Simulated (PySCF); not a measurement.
C₃H₃NO.
SMILES with atom numbers: `[cH:1]1[cH:2][n:3][o:4][cH:5]1`

NICS is the negative of the GIAO shielding at a point without a nucleus: at the ring centre (0) and 1 Å above and below it (1); zz is the component along the ring normal. Level: GIAO PBE0/pcSseg-1 (PySCF, non-relativistic, gas phase) on the GFN2-xTB geometry, one conformer.

Ring bond lengths (Å), with Mayer bond orders in brackets: C1–C2 1.414 (1.24), C2–N3 1.303 (1.63), N3–O4 1.349 (1.02), O4–C5 1.334 (1.10), C5–C1 1.363 (1.58).

Task: Give the NICS values of each ring in ppm.

Result: 
```json
{"ring": "C1–C2–N3–O4–C5", "type": "5-membered ring with N and O; formal bonds all aromatic", "NICS(0)": "-12.7", "NICS(1), two faces": "-11.7 / -11.7", "NICS(1)zz, two faces": "-30.2 / -30.2", "rms pucker (Å)": "0.00", "centre to ring atoms, mean (Å)": "1.15"}
```

Task: What do they say, and how far can they be read as aromaticity?

Result: 
- C1–C2–N3–O4–C5: mean NICS(1)zz -30.2 ppm, shielded. The ring is flat and has no four-coordinate atom; by the NICS criterion it is aromatic.

Task: How equal are the bonds by HOMA? HOMA = 1 − mean of α(R − Ropt)² over the ring bonds, with Krygowski's 1993 parameters (CC: Ropt 1.388 Å, α 257.7 Å⁻²; CN: Ropt 1.334 Å, α 93.52 Å⁻²; CO: Ropt 1.265 Å, α 157.38 Å⁻²; NO: Ropt 1.248 Å, α 57.21 Å⁻²).

Result: 
- C1–C2–N3–O4–C5: HOMA 0.65; the largest term is that of O4–C5, α(R − Ropt)² = 0.75.

Task: What are the shieldings of the ring atoms and their hydrogens in the same run (means over atoms taken as equivalent)?

Result: 
| atoms | environment | σ isotropic (ppm) |
| --- | --- | --- |
| C1 | aromatic CH carbon | 76.2 |
| C2 | aromatic CH next to a ring nitrogen | 34.1 |
| N3 | pyridine-type nitrogen | -156.2 |
| O4 | ring oxygen | -74.3 |
| C5 | aromatic CH next to a ring oxygen | 22.1 |
| H on C1 | aromatic hydrogen | 25.17 |
| H on C2 | aromatic hydrogen | 23.34 |
| H on C5 | aromatic hydrogen | 23.04 |

On an Arm Neoverse V1 with one thread (shared host), this took 5.8 s of wall time. This is the whole shielding run at PBE0/pcSseg-1, SCF included.
